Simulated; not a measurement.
# C₂H₃FN₂: geometry optimisation

Aim: relax C₂H₃FN₂ at this level.

Method: RKS PBE-D4/def2-SVP; program: unnamed code.

**1. The system as given**

SMILES `FC1=NCN1`, 8 atoms, charge 0, spin multiplicity 1.

Atoms are counted from 1 here; the program's logs count them from 0.

Bond lengths: F1–C2 1.319 Å, C2–N3 1.293 Å, C2–N5 1.391 Å, N3–C4 1.491 Å, C4–N5 1.500 Å, C4–H6 1.109 Å, C4–H7 1.109 Å, N5–H8 1.029 Å. Angles: F1–C2–N3 130.1°, F1–C2–N5 125.1°, N3–C2–N5 104.8°, C2–N3–C4 83.8°, N3–C4–N5 90.6°, N3–C4–H6 113.8°, N3–C4–H7 113.3°, N5–C4–H6 112.9°, N5–C4–H7 113.8°, H6–C4–H7 111.1°, C2–N5–C4 80.3°, C2–N5–H8 121.0°, C4–N5–H8 121.4°.

Coordinates:

```
F    -1.8442   -1.3824   -0.2468
C    -0.7394   -0.7107    0.0157
N     0.3287   -1.0788    0.6444
C     0.8082    0.2912    0.3026
N    -0.5322    0.6328   -0.2781
H     1.0653    0.9097    1.1866
H     1.6322    0.2950   -0.4402
H    -0.6264    0.9859   -1.2400
```

**2. Relaxation**

input.yaml reads:

```yaml
crystal:
  periodic: [false, false, false]
  atoms:
    - { symbol: F, position_ang: [-1.844201, -1.382393, -0.246822] }
    - { symbol: C, position_ang: [-0.739402, -0.710685, 0.015679] }
    - { symbol: "N", position_ang: [0.328668, -1.078803, 0.644427] }
    - { symbol: C, position_ang: [0.808229, 0.291233, 0.302622] }
    - { symbol: "N", position_ang: [-0.53221, 0.632761, -0.278053] }
    - { symbol: H, position_ang: [1.065262, 0.909735, 1.186635] }
    - { symbol: H, position_ang: [1.632215, 0.295035, -0.440246] }
    - { symbol: H, position_ang: [-0.626361, 0.985917, -1.240042] }
basis:
  gaussian: { orbitals: def2-SVP }
hamiltonian:
  xc: pbe
  dispersion: d4
output:
  forces: true
relax:
  f_tol: 0.003
  max_steps: 120
```

Run with:

```
> dft run input.yaml --threads 1 --pin off --max-ram 2560MiB --backend cpu --events-out ev --progress --plain --runs-dir out
```

The program printed:

```text
Warning: RAYON_NUM_THREADS=1 ignored (pool sized by the plan → 1); use --threads N
The last accepted step is kept in <dir> (removed where the run ends without a failure and the disk answers)
Engine: dft, aarch64-unknown-linux-gnu
Functional definition: PBE
  parameter kappa = 0.804
  parameter beta = 0.06672455060314922
  exchange = pbe_x(kappa = kappa, mu = beta*pi^2/3)
  correlation = pbe_c(beta = beta)
982 factors; their error is unknown
mean field evaluation 1: about -7796.3319 eV, gradient 5.8e1 eV
mean field evaluation 2: about -7776.2749 eV, gradient 1.1e2 eV
mean field evaluation 4: about -7803.5870 eV, gradient 9.7e0 eV
mean field evaluation 8: about -7803.7736 eV, gradient 5.3e-2 eV
mean field evaluation 16: about -7803.6914 eV, gradient 8.3e-5 eV
mean field -7803.69136491 eV, -286.7803681286 hartree, gradient 3.2e-5 eV, S^2 0.000000; 0 other end points of the search recorded, 0 dependent functions left out
the calculation of the forces begins
reference -7803.69138966 eV, -286.7803690380 hartree; 19, 19 occupied and 66, 66 virtual orbitals, 982 factors
relax step   1: F+E_penalty+E_count = -7803.82440474 eV  Δ(F+E_penalty+E_count) = +0.000e0 eV  max|allowed force component| = 1.587e-2 eV/Å  Δτ_max = 0.0000 Å  (28 SCF iters, accepted)
these checks for a lower state are left out or cut short: starts, cluster_reference, orbital_swaps, neighbouring_geometries, increment
982 factors; their error is unknown
mean field -7803.69138067 eV, -286.7803687075 hartree, gradient 1.8e-5 eV, S^2 0.000000; 0 other end points of the search recorded, 0 dependent functions left out
the calculation of the forces begins
reference -7803.69140541 eV, -286.7803696168 hartree; 19, 19 occupied and 66, 66 virtual orbitals, 982 factors
relax step   2: F+E_penalty+E_count = -7803.82441958 eV  Δ(F+E_penalty+E_count) = -1.484e-5 eV  max|allowed force component| = 9.332e-3 eV/Å  Δτ_max = 0.0008 Å  (33 SCF iters, accepted)
these checks for a lower state are left out or cut short: starts, cluster_reference, orbital_swaps, neighbouring_geometries, increment
982 factors; their error is unknown
mean field evaluation 32: about -7803.6914 eV, gradient 1.8e-5 eV
mean field -7803.69138559 eV, -286.7803688884 hartree, gradient 1.8e-5 eV, S^2 0.000000; 0 other end points of the search recorded, 0 dependent functions left out
the calculation of the forces begins
reference -7803.69141033 eV, -286.7803697976 hartree; 19, 19 occupied and 66, 66 virtual orbitals, 982 factors
relax step   3: F+E_penalty+E_count = -7803.82442275 eV  Δ(F+E_penalty+E_count) = -3.173e-6 eV  max|allowed force component| = 3.611e-3 eV/Å  Δτ_max = 0.0003 Å  (33 SCF iters, accepted)
these checks for a lower state are left out or cut short: starts, cluster_reference, orbital_swaps, neighbouring_geometries, increment
982 factors; their error is unknown
mean field -7803.69138534 eV, -286.7803688794 hartree, gradient 1.8e-5 eV, S^2 0.000000; 0 other end points of the search recorded, 0 dependent functions left out
the calculation of the forces begins
reference -7803.69141008 eV, -286.7803697885 hartree; 19, 19 occupied and 66, 66 virtual orbitals, 982 factors
relax step   4: F+E_penalty+E_count = -7803.82442231 eV  Δ(F+E_penalty+E_count) = +4.463e-7 eV  max|allowed force component| = 6.713e-3 eV/Å  Δτ_max = 0.0006 Å  (33 SCF iters, rejected (line search))
these checks for a lower state are left out or cut short: starts, cluster_reference, orbital_swaps, neighbouring_geometries, increment
982 factors; their error is unknown
mean field -7803.69138707 eV, -286.7803689429 hartree, gradient 1.8e-5 eV, S^2 0.000000; 0 other end points of the search recorded, 0 dependent functions left out
the calculation of the forces begins
reference -7803.69141181 eV, -286.7803698521 hartree; 19, 19 occupied and 66, 66 virtual orbitals, 982 factors
relax step   5: F+E_penalty+E_count = -7803.82442414 eV  Δ(F+E_penalty+E_count) = -1.389e-6 eV  max|allowed force component| = 1.807e-3 eV/Å  Δτ_max = 0.0003 Å  (33 SCF iters, accepted)
982 factors; their error is unknown
mean field evaluation 64: about -7803.6914 eV, gradient 8.1e-2 eV
mean field -7803.69138707 eV, -286.7803689429 hartree, gradient 1.8e-5 eV, S^2 0.000000; 1 other end points of the search recorded, 0 dependent functions left out
the calculation of the forces begins
reference -7803.69141181 eV, -286.7803698521 hartree; 19, 19 occupied and 66, 66 virtual orbitals, 982 factors
Total energy: -7803.82444888 eV, -286.7852588742 hartree
Atom 0 at    -1.844352    -1.381808    -0.246630 Å, force    -0.000298     0.000541    -0.000175 eV/Å
Atom 1 at    -0.739158    -0.710495     0.015733 Å, force    -0.000557    -0.000757    -0.000080 eV/Å
Atom 2 at     0.329302    -1.078592     0.643571 Å, force     0.000480    -0.000903     0.000322 eV/Å
Atom 3 at     0.808077     0.291326     0.302394 Å, force     0.000117     0.000871    -0.000369 eV/Å
Atom 4 at    -0.532628     0.632988    -0.277908 Å, force    -0.000459     0.000626     0.001807 eV/Å
Atom 5 at     1.064734     0.909625     1.186740 Å, force     0.000252    -0.000315     0.000178 eV/Å
Atom 6 at     1.632533     0.294706    -0.439846 Å, force    -0.000110     0.000645    -0.000133 eV/Å
Atom 7 at    -0.626308     0.985050    -1.239853 Å, force     0.000575    -0.000709    -0.001550 eV/Å
Dipole moment:     0.106244     0.490676    -0.420661 e Å
```

Run time: 14 s. Hardware: 1 thread of Arm Neoverse V1, shared host; peak memory 0.15 GiB.

Energy and force along the way:

| step | energy from step 1 (eV) | largest force component (eV/Å) |
| --- | --- | --- |
| 1 | 0.0000 | 0.0159 |
| 2 | 0.0000 | 0.0093 |
| 3 | 0.0000 | 0.0036 |
| 4 | 0.0000 | 0.0067 |
| 5 | 0.0000 | 0.0018 |

Bond lengths before and after, largest changes first:

| bond | before (Å) | after (Å) | change (Å) |
| --- | --- | --- | --- |
| N3–C4 | 1.491 | 1.491 | -0.001 |
| N5–H8 | 1.029 | 1.029 | -0.000 |
| C2–N3 | 1.293 | 1.293 | -0.000 |
| C4–N5 | 1.500 | 1.500 | +0.000 |
| F1–C2 | 1.319 | 1.319 | +0.000 |
| C2–N5 | 1.391 | 1.391 | -0.000 |
| C4–H7 | 1.109 | 1.109 | -0.000 |
| C4–H6 | 1.109 | 1.109 | +0.000 |

**3. What came out**

| quantity | value |
| --- | --- |
| energy gained | 0.0000 eV |
| root mean square move | 0.001 Å |
| dipole moment | 3.15 D |

In words: Bond lengths: F1–C2 1.319 Å, C2–N3 1.293 Å, C2–N5 1.391 Å, N3–C4 1.491 Å, C4–N5 1.500 Å, C4–H6 1.109 Å, C4–H7 1.109 Å, N5–H8 1.029 Å. Angles: F1–C2–N3 130.1°, F1–C2–N5 125.0°, N3–C2–N5 104.8°, C2–N3–C4 83.8°, N3–C4–N5 90.6°, N3–C4–H6 113.8°, N3–C4–H7 113.2°, N5–C4–H6 112.8°, N5–C4–H7 113.9°, H6–C4–H7 111.1°, C2–N5–C4 80.3°, C2–N5–H8 121.0°, C4–N5–H8 121.4°. No frequencies were computed here.
